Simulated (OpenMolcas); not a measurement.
**A workflow on H2S2 (SMILES SS)**

Wanted: the energy (UHF/STO-3G), then a single-point energy (CASSCF(2,2)/STO-3G), then a single-point energy (CASPT2(2,2)/STO-3G), then the energy (SC-NEVPT2(2,2)/STO-3G), then a single-point energy (MRCI(2,2)/STO-3G) of H2S2. 

The calculation is run with OpenMolcas 26.06.

2 further runs of the same task are left out: 1 for a known fault of the program, 1 that didn't finish.

**1. The molecule**

H2S2 has 4 atoms, charge 0, and is taken as a singlet. As SMILES, `SS`. The S1–H3 distance was set to 3.352 Å, away from the relaxed value. At this shape a bond of the SMILES string is far longer than usual.

Bond lengths: S1–S2 2.046 Å, S2–H4 1.341 Å. Angles: S1–S2–H4 98.2°.

**2. The energy at UHF/STO-3G (run 1)**

The input, step1.input:

```
&GATEWAY
  BASLIB = $CurrDir
  COORD
  4
  angstrom
  S        2.226874       0.031058      -0.964090
  S        1.493634       1.940068      -1.029080
  H       -0.206390      -1.349250       0.881770
  H        0.865764       1.862698      -2.211170
  BASIS = STO-3G
  GROUP = NoSym

&SEWARD

&SCF
  UHF
  SCRAMBLE = 0.25
  PRORBITALS = 1 1
```

The basis set STO-3G is read from a file made from the Basis Set Exchange's data (not shown).

Run with:

```bash
export MOLCAS_MEM=1860
pymolcas step1.input > step1.log
```

Log:

```text
--- Start Module: gateway ---
[...]
--- Stop Module: gateway /rc=_RC_ALL_IS_WELL_ ---
--- Start Module: seward ---
[...]
      Basis functions           20
--- Stop Module: seward /rc=_RC_ALL_IS_WELL_ ---
--- Start Module: scf ---
[...]
       Convergence after  48 Iterations
[...]
::    Total SCF energy                               -787.3711160159
[...]
      Total spin, S                                     0.6195148691
[...]
      Total electronic charge=   34.000000
      Total            charge=   -0.000000
[...]
      Dipole Moment (debye):
      Origin of the operator (angstrom)=    1.8135    0.9633   -0.9864
                   X= -3.3591E-01               Y= -1.3455E-01               Z= -7.0045E-01           Total=  7.8840E-01
      Quadrupole Moment (debye*angstrom):
[...]
--- Stop Module: scf /rc=_RC_ALL_IS_WELL_ ---
[...]
```

Wall time 2.4 s (1 thread of Arm Neoverse V1, shared host); peak memory 0.37 GiB.

**3. A single-point energy at CASSCF(2,2)/STO-3G (run 2)**

The input, step2.inp:

```
&GATEWAY
  BasLib
  $CurrDir
  Coord
  4
  angstrom
  S        2.226874       0.031058      -0.964090
  S        1.493634       1.940068      -1.029080
  H       -0.206390      -1.349250       0.881770
  H        0.865764       1.862698      -2.211170
  Basis
  STO-3G
  Group
  NoSym

&SEWARD

&RASSCF
  FileOrb
  $CurrDir/step1.UnaOrb
  Spin
  1
  Nactel
  2 0 0
  Inactive
  16
  Ras2
  2
  OrbListing
  Nothing
```

The basis set STO-3G is read from a file made from the Basis Set Exchange's data (not shown).

Run with:

```bash
export MOLCAS_MEM=1860
pymolcas step2.inp > step2.log
```

Log:

```text
--- Start Module: gateway ---
[...]
--- Stop Module: gateway /rc=_RC_ALL_IS_WELL_ ---
--- Start Module: seward ---
[...]
      Basis functions           20
--- Stop Module: seward /rc=_RC_ALL_IS_WELL_ ---
--- Start Module: rasscf ---
[...]
      Number of active orbitals                  2
[...]
      Spin quantum number                      0.0
[...]
      Active orbitals                            2
[...]
      Number of CSFs                             3
[...]
      Number of root(s) required                 1
[...]
      Convergence after 12 iterations
[...]
      printout of CI-coefficients larger than  0.05 for root  1
      energy=    -787.370846
      conf/sym  11     Coeff  Weight
             1  20  -0.73823 0.54498
             3  02   0.67455 0.45502
      Natural orbitals and occupation numbers for root  1
      sym 1:   1.089957   0.910043
      ************************************************************************************************************************
      *                                                    Final results                                                     *
[...]
::    RASSCF root number  1 Total energy:   -787.37084610
[...]
      Total electronic charge=   34.000000
      Total            charge=   -0.000000
[...]
      Dipole Moment (debye):
      Origin of the operator (angstrom)=    1.8135    0.9633   -0.9864
                   X= -3.3298E-01               Y= -1.4210E-01               Z= -7.0103E-01           Total=  7.8899E-01
      Quadrupole Moment (debye*angstrom):
[...]
--- Stop Module: rasscf /rc=_RC_ALL_IS_WELL_ ---
[...]
```

It took 1.7 s on 1 thread of Arm Neoverse V1, shared host; peak memory 0.37 GiB.

**4. The energy at CASPT2(2,2)/STO-3G (run 3)**

The input, step3.inp:

```
>>> EXPORT MOLCAS_PRINT=2

&GATEWAY
  BasLib=$CurrDir
  Coord
  4
  angstrom
  S        2.226874       0.031058      -0.964090
  S        1.493634       1.940068      -1.029080
  H       -0.206390      -1.349250       0.881770
  H        0.865764       1.862698      -2.211170
  Basis=STO-3G
  Group=NoSym

&SEWARD

&RASSCF
  FileOrb=$CurrDir/step2.RasOrb
  Spin=1
  Nactel=2 0 0
  Inactive=16
  Ras2=2
  OrbListing=Nothing

&CASPT2
  Imaginary=0.1
  Frozen=10
```

The basis set STO-3G is read from a file made from the Basis Set Exchange's data (not shown).

Run with:

```bash
export MOLCAS_MEM=1860
pymolcas step3.inp > step3.log
```

Log:

```text
--- Start Module: gateway ---
[...]
--- Stop Module: gateway /rc=_RC_ALL_IS_WELL_ ---
[...]
      Basis functions           20
[...]
--- Start Module: rasscf ---
[...]
      Number of active orbitals                  2
[...]
      Spin quantum number                      0.0
[...]
      Active orbitals                            2
[...]
      Number of CSFs                             3
[...]
      Number of root(s) required                 1
[...]
      Convergence after  4 iterations
[...]
      printout of CI-coefficients larger than  0.05 for root  1
      energy=    -787.370846
      conf/sym  11     Coeff  Weight
             1  20  -0.73823 0.54498
             3  02   0.67455 0.45502
      Natural orbitals and occupation numbers for root  1
      sym 1:   1.089956   0.910044
      ************************************************************************************************************************
      *                                                    Final results                                                     *
[...]
::    RASSCF root number  1 Total energy:   -787.37084610
[...]
      Total electronic charge=   34.000000
      Total            charge=   -0.000000
[...]
      Dipole Moment (debye):
      Origin of the operator (angstrom)=    1.8135    0.9633   -0.9864
                   X= -3.3295E-01               Y= -1.4210E-01               Z= -7.0104E-01           Total=  7.8899E-01
      Quadrupole Moment (debye*angstrom):
[...]
--- Stop Module: rasscf /rc=_RC_ALL_IS_WELL_ ---
--- Start Module: caspt2 ---
[...]
      E2 (Variational):          -0.0379265723
      Total energy:            -787.4087726695
[...]
      Reference weight:           0.97684
[...]
::    CASPT2 Root  1     Total energy:   -787.40877267
[...]
--- Stop Module: caspt2 /rc=_RC_ALL_IS_WELL_ ---
[...]
```

Wall time 1.6 s (1 thread of Arm Neoverse V1, shared host); peak memory 0.37 GiB.

**5. A single-point energy at SC-NEVPT2(2,2)/STO-3G (run 4)**

The input, step4.input:

```
&GATEWAY
BasLib
$CurrDir
Coord
4
angstrom
S        2.226874       0.031058      -0.964090
S        1.493634       1.940068      -1.029080
H       -0.206390      -1.349250       0.881770
H        0.865764       1.862698      -2.211170
Basis
STO-3G
Group
NoSym
&SEWARD
&RASSCF
FileOrb
$CurrDir/step2.RasOrb
Spin
1
Nactel
2 0 0
Inactive
16
Ras2
2
OrbListing
Nothing
&CASPT2
SC-NEVPT2
Frozen
10
```

The basis set STO-3G is read from a file made from the Basis Set Exchange's data (not shown).

Run with:

```bash
export MOLCAS_MEM=1860
pymolcas step4.input > step4.log
```

Log:

```text
--- Start Module: gateway ---
[...]
--- Stop Module: gateway /rc=_RC_ALL_IS_WELL_ ---
[...]
      Basis functions           20
[...]
--- Start Module: rasscf ---
[...]
      Number of active orbitals                  2
[...]
      Spin quantum number                      0.0
[...]
      Active orbitals                            2
[...]
      Number of CSFs                             3
[...]
      Number of root(s) required                 1
[...]
      Convergence after  4 iterations
[...]
      printout of CI-coefficients larger than  0.05 for root  1
      energy=    -787.370846
      conf/sym  11     Coeff  Weight
             1  20  -0.73823 0.54498
             3  02   0.67455 0.45502
      Natural orbitals and occupation numbers for root  1
      sym 1:   1.089956   0.910044
      ************************************************************************************************************************
      *                                                    Final results                                                     *
[...]
::    RASSCF root number  1 Total energy:   -787.37084610
[...]
      Total electronic charge=   34.000000
      Total            charge=   -0.000000
[...]
      Dipole Moment (debye):
      Origin of the operator (angstrom)=    1.8135    0.9633   -0.9864
                   X= -3.3295E-01               Y= -1.4210E-01               Z= -7.0104E-01           Total=  7.8899E-01
      Quadrupole Moment (debye*angstrom):
[...]
--- Stop Module: rasscf /rc=_RC_ALL_IS_WELL_ ---
--- Start Module: caspt2 ---
[...]
      E2 (Variational):          -0.0373625404
[...]
      E2 (Variational):          -0.0373548158
      Total energy:            -787.4082009130
[...]
      Reference weight:           0.97754
[...]
::    SC-NEVPT2 Root  1     Total energy:   -787.40820091
[...]
--- Stop Module: caspt2 /rc=_RC_ALL_IS_WELL_ ---
[...]
```

Run time: 1.6 s. Hardware: 1 thread of Arm Neoverse V1, shared host; peak memory 0.37 GiB.

**6. A single-point energy at MRCI(2,2)/STO-3G (run 5)**

The input, step5.inp:

```
* H2S2 MRCI

&GATEWAY
  BASLIB = $CurrDir
  COORD
  4
  angstrom
  S        2.226874       0.031058      -0.964090
  S        1.493634       1.940068      -1.029080
  H       -0.206390      -1.349250       0.881770
  H        0.865764       1.862698      -2.211170
  BASIS = STO-3G
  GROUP = NoSym

&SEWARD

&RASSCF
  FILEORB = $CurrDir/step2.RasOrb
  SPIN = 1
  NACTEL = 2 0 0
  INACTIVE = 16
  RAS2 = 2
  ORBLISTING = Nothing

&MOTRA
  LUMORB
  FROZEN = 10

&GUGA
  ELECTRONS = 14
  SPIN = 1
  INACTIVE = 6
  ACTIVE = 2
  CIALL = 1

&MRCI
  SDCI
```

The basis set STO-3G is read from a file made from the Basis Set Exchange's data (not shown).

Run with:

```bash
export MOLCAS_MEM=1860
pymolcas step5.inp > step5.log
```

Log:

```text
--- Start Module: gateway ---
[...]
--- Stop Module: gateway /rc=_RC_ALL_IS_WELL_ ---
[...]
      Basis functions           20
[...]
      Number of active orbitals                  2
[...]
      Spin quantum number                      0.0
[...]
      Active orbitals                            2
[...]
      Number of CSFs                             3
[...]
      Number of root(s) required                 1
[...]
      Convergence after  4 iterations
[...]
      printout of CI-coefficients larger than  0.05 for root  1
      energy=    -787.370846
      conf/sym  11     Coeff  Weight
             1  20  -0.73823 0.54498
             3  02   0.67455 0.45502
      Natural orbitals and occupation numbers for root  1
      sym 1:   1.089956   0.910044
      ************************************************************************************************************************
      *                                                    Final results                                                     *
[...]
::    RASSCF root number  1 Total energy:   -787.37084610
[...]
      Dipole Moment (debye):
      Origin of the operator (angstrom)=    1.8135    0.9633   -0.9864
                   X= -3.3295E-01               Y= -1.4210E-01               Z= -7.0104E-01           Total=  7.8899E-01
      Quadrupole Moment (debye*angstrom):
[...]
--- Start Module: guga ---
[...]
--- Stop Module: guga /rc=_RC_ALL_IS_WELL_ ---
[...]
       (But an ACPF correction will be computed)
       USE THE DEFAULT ACPF G-VALUE GFAC=  0.14285714285714285
[...]
                      CI ENERGY:  -787.42416374
[...]
                ACPF CORRECTION:    -0.00273325
[...]
      Total electronic charge=   34.000000
      Total            charge=   -0.000000
[...]
     ACPF CORRECTION:     -0.00273325
[...]
  CI State   1     Total energy:   -787.42416374     QDav:     -0.00321627     QACPF:     -0.00273325
[...]
```

Wall time 1.8 s (1 thread of Arm Neoverse V1, shared host); peak memory 0.37 GiB.

**7. Results**

| quantity | value |
| --- | --- |
| run 1, UHF/STO-3G: total energy | -787.37112 Eh |
| run 1, UHF/STO-3G: dipole moment | 0.79 D |
| run 1, UHF/STO-3G: HOMO energy | -6.59 eV |
| run 1, UHF/STO-3G: LUMO energy | 5.79 eV |
| run 1, UHF/STO-3G: HOMO–LUMO gap | 12.38 eV |
| run 1, UHF/STO-3G: ⟨S²⟩ | 1.003 |
| run 2, CASSCF(2,2)/STO-3G: total energy | -787.37085 Eh |
| run 2, CASSCF(2,2)/STO-3G: dipole moment (CASSCF density) | 0.79 D |
| run 3, CASPT2(2,2)/STO-3G: total energy | -787.40877 Eh |
| run 3, CASPT2(2,2)/STO-3G: dipole moment (CASSCF density) | 0.79 D |
| run 4, SC-NEVPT2(2,2)/STO-3G: total energy | -787.40820 Eh |
| run 4, SC-NEVPT2(2,2)/STO-3G: dipole moment (CASSCF density) | 0.79 D |
| run 5, MRCI(2,2)/STO-3G: total energy | -787.42416 Eh |
| run 5, MRCI(2,2)/STO-3G: dipole moment (CASSCF density) | 0.79 D |

**Reading.** ⟨S²⟩ (run 1, UHF/STO-3G) is 1.00 where a pure singlet has 0.00: the reference is spin-contaminated.
